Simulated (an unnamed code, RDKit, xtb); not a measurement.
Molecule: 1,1,2,2-tetrafluoroethene, C₂F₄, net charge 0, singlet state. SMILES: FC(F)=C(F)F

Atoms: C1, C2, F3, F4, F5, F6. Bonds: C1-C2, C1-F3, C1-F4, C2-F5, C2-F6.

Optimised bond lengths (Å) and angles (degrees) at several levels: GFN-FF with xtb; MMFF94 with RDKit; UFF with RDKit; GFN1-xTB with xtb; GFN2-xTB with xtb; B3LYP-D3(BJ)/def2-TZVP with the unnamed code.

```
coordinate  GFN-FF  MMFF94    UFF  GFN1-xTB  GFN2-xTB  B3LYP-D3(BJ)/def2-TZVP
----------  ------  ------  -----  --------  --------  ----------------------
C1-C2        1.333   1.333  1.333     1.322     1.329                   1.321
C1-F3        1.340   1.350  1.359     1.317     1.321                   1.319
C2-C1-F3     120.3   120.1  120.2     123.4     123.8                   123.4
F3-C1-F4     119.4   119.7  119.5     113.2     112.2                   113.2
```
